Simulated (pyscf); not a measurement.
O=W(F)(F)(F)–F + hydrogen (H₂) → O=WH(F)(F)–F + hydrogen fluoride (HF), a four-centre exchange (singlet surface; F–W, H–H broken, H–W, F–H formed). Optimised with ωB97X-D3(BJ)/def2-SVP in PySCF. Energies in kJ/mol from the separated reactants.

Small-basis levels: PySCF, no dispersion term, spherical d functions. AM1 to PM7: differences of heats of formation from MOPAC, which are fitted to 298 K values and so differ in kind from electronic energies by zero-point and thermal terms. Cost: rough CPU time at the saddle relative to B3LYP/6-31G*+LANL2DZ, from one job on a shared machine.

```
level                   barrier  reaction energy        cost
----------------------  -------  ---------------  ----------
MP2/6-31G*+LANL2DZ            …           +219.6         0.2
SVWN5/6-31G*+LANL2DZ          …           +183.5           1
BP86/6-31G*+LANL2DZ       183.9           +179.1           1
B3LYP/6-31G*+LANL2DZ      201.8           +174.3           1
M06-2X/6-31G*+LANL2DZ     196.8           +152.6           3
PM6                       248.3           +146.3           –
PM7                       199.9           +187.6           –
ωB97M-D3(BJ)/def2-TZVP        …           +112.2           –
```

Task: Complete the blanks.

Result: 
- MP2/6-31G*+LANL2DZ, barrier: 234.7
- SVWN5/6-31G*+LANL2DZ, barrier: 133.7
- ωB97M-D3(BJ)/def2-TZVP, barrier: 159.0

Against the last row the barrier runs from -25.3 (SVWN5/6-31G*+LANL2DZ) to +89.3 kJ/mol (PM6). At SVWN5/6-31G*+LANL2DZ this geometry lies under one side, so the entry may be no barrier of that level: it is a single point on another level's saddle. ωB97M-D3(BJ)/def2-TZVP has limits of its own. On the product side the descent ends in a bound adduct, 34.0 kJ/mol under the separated species and 72.6 kJ/mol under the saddle at ωB97X-D3(BJ)/def2-TZVP. This is the saddle that the search found; another between the same sides may lie lower. In the def2 sets elements past Kr carry core potentials, without spin-orbit coupling.
